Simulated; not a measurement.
Two isomers of C4H8O: A = `C=C(C)CO`, B = `C/C=C\OC`.

Gas-phase electronic energies from the program, PBE0-D4/def2-TZVP geometries. CCSD(T)/CBS is the MP2 limit (def2-TZVPP, def2-QZVPP) plus CCSD(T) − MP2 in def2-TZVPP, frozen cores. DFT in def2-TZVPP. B3LYP here is the variant with VWN-RPA as its local correlation; programs differ in this. One conformer a species, not always the lowest.

A:

Z-matrix (Å, degrees):
```
C
C 1 1.494
H 1 1.093 2 110.6
H 1 1.095 2 110.4 3 -117.6
H 1 1.090 2 111.7 3 121.6
C 2 1.501 1 116.1 3 53.9
C 2 1.329 1 123.3 3 -125.6
O 6 1.416 2 112.5 1 -60.0
H 6 1.095 2 110.1 1 57.0
H 6 1.097 2 109.9 1 175.5
H 7 1.085 2 121.2 1 -180.0
H 7 1.085 2 121.7 1 -0.6
H 8 0.961 6 107.6 2 -60.0
```

B:

```xyz
13

C     2.1159   -0.1634   -0.1045
C     0.9052   -0.5156   -0.8979
C    -0.3492   -0.3145   -0.5105
O    -0.6697    0.2272    0.6895
C    -2.0262    0.5700    0.8399
H     2.7004   -1.0552    0.1440
H     1.8464    0.3340    0.8272
H     2.7780    0.5008   -0.6687
H     1.0392   -0.9822   -1.8676
H    -1.1927   -0.5945   -1.1383
H    -2.1534    0.9299    1.8600
H    -2.6761   -0.2994    0.6850
H    -2.3178    1.3630    0.1418
```

(1) Which isomer does CCSD(T)/CBS put lower? Give the gap. (Estimate.)

(2) Give E(B) − E(A) in kcal/mol with B3LYP-D4, B3LYP, PBE0-D4, CCSD/def2-TZVPP, CCSD(T)/def2-TZVPP, MP2/def2-TZVPP, HF/def2-TZVPP. (An estimate is asked.)

Largest T1 diagnostic: 0.011.

Results:

(1) The calculation gave: A, by 9.2 kcal/mol.

(2) The program gave: B3LYP-D4 6.6, B3LYP 5.8, PBE0-D4 7.4, CCSD/def2-TZVPP 8.8, CCSD(T)/def2-TZVPP 8.8, MP2/def2-TZVPP 9.6, HF/def2-TZVPP 6.8. None reverses the order clearly.

The D4 term adds +0.8 kcal/mol with B3LYP and +0.4 kcal/mol with PBE0; it sums over pairs of atoms, weighted by their polarisabilities, and B3LYP, whose exchange is more repulsive, gets the larger term. In def2-TZVPP, CCSD(T) changes the Hartree–Fock value by +2.0 kcal/mol (the triples alone add +0.0 kcal/mol) and MP2 changes it by +2.8 kcal/mol.

Wall-clock times of runs on species here (13 atoms): PBE0-D4/def2-TZVPP single point (2 runs), 0.9 to 2.7 s each; B3LYP-D4/def2-TZVPP single point (2 runs), 1.6 to 4.6 s each; MP2/def2-QZVPP single point (2 runs), 8 to 31 s each; PBE0-D4/def2-TZVP relaxation (2 runs), 8 to 31 s each; PBE0-D4/def2-TZVP vibrational analysis, 59 s; CCSD(T)/def2-TZVPP single point (2 runs), 50 s to 3.6 min each. They ran on 4 threads of AMD EPYC 9R45 or Arm Neoverse V1. The hosts were shared, so the times are rough. The program was a development build.
